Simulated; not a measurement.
## Nudged elastic band run: BClFH

input.yaml

```yaml
crystal:
  periodic: [false, false, false]
  atoms:
    - { symbol: B, position_ang: [0.359806, 0.0, 0.078] }
    - { symbol: Cl, position_ang: [0.711795, 0.0, 1.786953] }
    - { symbol: H, position_ang: [1.245205, 0.0, -0.735576] }
    - { symbol: F, position_ang: [-0.893106, 0.0, -0.307377] }
basis:
  gaussian: { orbitals: def2-SVP }
hamiltonian:
  xc: pbe0
  dispersion: d4
neb:
  order_check: false
  images: 7
  f_tol: 0.05
  max_iterations: 60
  final_atoms:
    - { symbol: B, position_ang: [-0.46938484, 5.499e-05, -0.53602399] }
    - { symbol: Cl, position_ang: [2.14965014, -1.448e-05, 1.78424128] }
    - { symbol: H, position_ang: [1.19459031, -2.135e-05, 0.89521358] }
    - { symbol: F, position_ang: [-1.45115561, -1.916e-05, -1.32143087] }
  initial_path:
    images:
      - { positions_ang: [[0.359806, 0.0, 0.078], [0.711795, 0.0, 1.786953], [1.245205, 0.0, -0.735576], [-0.893106, 0.0, -0.307377]] }
      - { positions_ang: [[0.26928214, 0.0, 0.05950433], [0.83575748, 0.0, 1.75804239], [1.27667548, 0.0, -0.60424383], [-0.9580151, 0.0, -0.39130288]] }
      - { positions_ang: [[0.17875828, 0.0, 0.04100866], [0.95971996, 0.0, 1.72913177], [1.30814595, 0.0, -0.47291166], [-1.02292419, 0.0, -0.47522877]] }
      - { positions_ang: [[0.08823442, 0.0, 0.02251299], [1.08368244, 0.0, 1.70022116], [1.33961643, 0.0, -0.3415795], [-1.08783329, 0.0, -0.55915465]] }
      - { positions_ang: [[-0.00228944, 0.0, 0.00401732], [1.20764492, 0.0, 1.67131055], [1.37108691, 0.0, -0.21024733], [-1.15274238, 0.0, -0.64308053]] }
      - { positions_ang: [[-0.11906329, 1.375e-05, -0.13099301], [1.44314622, -3.62e-06, 1.69954323], [1.32696276, -5.34e-06, 0.0661179], [-1.22734569, -4.79e-06, -0.81266812]] }
      - { positions_ang: [[-0.23583714, 2.749e-05, -0.26600334], [1.67864753, -7.24e-06, 1.72777591], [1.28283861, -1.067e-05, 0.34248312], [-1.301949, -9.58e-06, -0.9822557]] }
      - { positions_ang: [[-0.35261099, 4.124e-05, -0.40101366], [1.91414883, -1.086e-05, 1.7560086], [1.23871446, -1.601e-05, 0.61884835], [-1.3765523, -1.437e-05, -1.15184329]] }
      - { positions_ang: [[-0.46938484, 5.499e-05, -0.53602399], [2.14965014, -1.448e-05, 1.78424128], [1.19459031, -2.135e-05, 0.89521358], [-1.45115561, -1.916e-05, -1.32143087]] }
```

Run as:

```bash
$ dft run input.yaml --threads 1 --pin off --max-ram 2048MiB --backend cpu --events-out ev --progress --plain --runs-dir out
```

Output, in part (warnings, iteration lines, the closing report on the highest movable image, with atoms numbered from 0):

```
NEB end point (image 0): max|allowed force component| = 1.821e-2 eV/Å (the criterion of neb.relax_end_points is 1.000e-2)
NEB end point (image 8): max|allowed force component| = 4.251e-3 eV/Å (the criterion of neb.relax_end_points is 1.000e-2)
NEB iter   1: max|band force component| = 4.231e0 eV/Å  barrier→ = 4.8733 eV  barrier← = 1.4886 eV  Δτ_max = 0.2000 Å  (211 SCF iters)
NEB iter   2: max|band force component| = 2.030e0 eV/Å  barrier→ = 4.2212 eV  barrier← = 0.8365 eV  Δτ_max = 0.1911 Å  (195 SCF iters)
NEB iter   3: max|band force component| = 4.062e0 eV/Å  barrier→ = 4.0998 eV  barrier← = 0.7151 eV  Δτ_max = 0.1038 Å  (188 SCF iters)
NEB iter   4: max|band force component| = 2.861e0 eV/Å  barrier→ = 4.0841 eV  barrier← = 0.6994 eV  Δτ_max = 0.1002 Å  (182 SCF iters)
NEB iter   5: max|band force component| = 2.064e0 eV/Å  barrier→ = 3.9484 eV  barrier← = 0.5637 eV  Δτ_max = 0.0998 Å  (184 SCF iters)
NEB iter   6: max|band force component| = 1.636e0 eV/Å  barrier→ = 3.7716 eV  barrier← = 0.3869 eV  Δτ_max = 0.0980 Å  (184 SCF iters)
NEB iter   7: max|band force component| = 9.351e-1 eV/Å  barrier→ = 3.6977 eV  barrier← = 0.3130 eV  Δτ_max = 0.0999 Å  (178 SCF iters)
NEB iter   8: max|band force component| = 6.778e-1 eV/Å  barrier→ = 3.7674 eV  barrier← = 0.3827 eV  Δτ_max = 0.0998 Å  (174 SCF iters)
NEB iter   9: max|band force component| = 2.288e0 eV/Å  barrier→ = 3.7427 eV  barrier← = 0.3580 eV  Δτ_max = 0.0511 Å  (176 SCF iters)
NEB iter  10: max|band force component| = 4.478e-1 eV/Å  barrier→ = 3.7328 eV  barrier← = 0.3482 eV  CI = image 3  Δτ_max = 0.0693 Å  (176 SCF iters)
NEB iter  11: max|band force component| = 4.037e-1 eV/Å  barrier→ = 3.7492 eV  barrier← = 0.3645 eV  CI = image 3  Δτ_max = 0.0379 Å  (181 SCF iters)
NEB iter  12: max|band force component| = 1.222e-1 eV/Å  barrier→ = 3.7477 eV  barrier← = 0.3630 eV  CI = image 3  Δτ_max = 0.0066 Å  (169 SCF iters)
NEB iter  13: max|band force component| = 3.435e-2 eV/Å  barrier→ = 3.7472 eV  barrier← = 0.3625 eV  CI = image 3  Δτ_max = 0.0000 Å  (308 SCF iters)
Total energy: -15916.61306303 eV, -584.9247413986 hartree
Atom 0 at     0.098167     0.000000    -0.534893 Å, force    -0.027984    -0.000000    -0.017839 eV/Å
Atom 1 at     1.203317     0.000002     1.678436 Å, force    -0.009466     0.000000    -0.000609 eV/Å
Atom 2 at     1.277511    -0.000002     0.085189 Å, force     0.029167    -0.000000     0.009041 eV/Å
Atom 3 at    -1.155295    -0.000001    -0.406732 Å, force     0.008283     0.000000     0.009408 eV/Å
Dipole moment:    -0.281793    -0.000001    -0.490561 e Å
```

The forces met the threshold. Neighbouring images differ by up to 2.1 eV, so the band resolves the path poorly. A vibrational analysis at the climbing image gives one clearly imaginary mode, 824i cm⁻¹: a first-order saddle point. The orbitals stay closed-shell, which can raise the energy where a bond breaks towards radicals; this wasn't checked here.

Final band (atoms are numbered from 1 in the order of the input):

```csv
image,path coordinate (Å),energy (eV),B1–Cl2 (Å),B1–H3 (Å),Cl2–H3 (Å)
0,0.00,0.00,1.74,1.20,2.58
1,0.42,0.73,1.82,1.17,2.18
2,0.84,2.82,2.14,1.18,1.88
3,1.26,3.75,2.47,1.33,1.59
4,1.65,3.52,2.80,1.71,1.36
5,2.04,3.43,3.12,2.02,1.31
6,2.43,3.41,3.31,2.12,1.31
7,2.82,3.39,3.43,2.17,1.31
8,3.21,3.38,3.50,2.19,1.30
```

The run took 82 s on 1 thread of Arm Neoverse V2, with other jobs on the host, peak memory 0.096 GiB.
